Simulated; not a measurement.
Relaxation of C$_{4}$H$_{11}$NO (17 atoms, charge 0, multiplicity 1), to a largest force component of 0.015 eV/Å in at most 40 steps.

Method: RKS PBE-D4/STO-3G.

```xyz
17
Properties=species:S:1:pos:R:3
C -0.028 -2.201 -0.431
C 0.946 -1.132 0.010
C 0.305 0.180 0.515
O 1.467 0.985 1.020
N -0.322 0.918 -0.543
C -1.084 2.067 0.013
H 0.449 -3.093 -0.699
H -0.586 -1.800 -1.334
H -0.794 -2.349 0.395
H 1.652 -0.919 -0.786
H 1.553 -1.570 0.829
H -0.327 -0.042 1.373
H 1.608 1.520 0.228
H -1.003 0.323 -0.991
H -1.796 1.681 0.721
H -0.437 2.779 0.541
H -1.638 2.621 -0.773
```

Task: Where does it end, and by what steps?

Result: It converged. Limits of this set-up: minimal basis. After 8 steps the energy has fallen by 0.816 eV; H13 moved furthest, 0.38 Å.

```
step  energy less start (eV)  largest force component (eV/Å)  accepted
   0                  0.0000                           3.582       yes
   1                 -0.7229                           1.104       yes
   2                 -0.7776                           0.933       yes
   3                 -0.7406                           1.602        no
   4                 -0.8101                           0.169       yes
   5                 -0.8139                           0.036       yes
   6                 -0.8144                           0.037       yes
   7                 -0.8156                           0.018       yes
   8                 -0.8159                           0.008       yes
```

```xyz
17
Properties=species:S:1:pos:R:3
C -0.095 -2.184 -0.385
C 0.989 -1.123 -0.042
C 0.389 0.219 0.545
O 1.394 1.067 1.189
N -0.243 1.016 -0.609
C -1.167 2.064 -0.010
H 0.379 -3.120 -0.734
H -0.770 -1.827 -1.186
H -0.707 -2.418 0.507
H 1.584 -0.881 -0.946
H 1.682 -1.539 0.719
H -0.340 -0.036 1.365
H 1.930 1.368 0.351
H -0.900 0.321 -1.090
H -1.980 1.647 0.632
H -0.552 2.746 0.612
H -1.628 2.647 -0.834
```

The run took 40 s on 1 thread of Arm Neoverse V1, with other jobs on the host, peak memory 0.13 GiB.
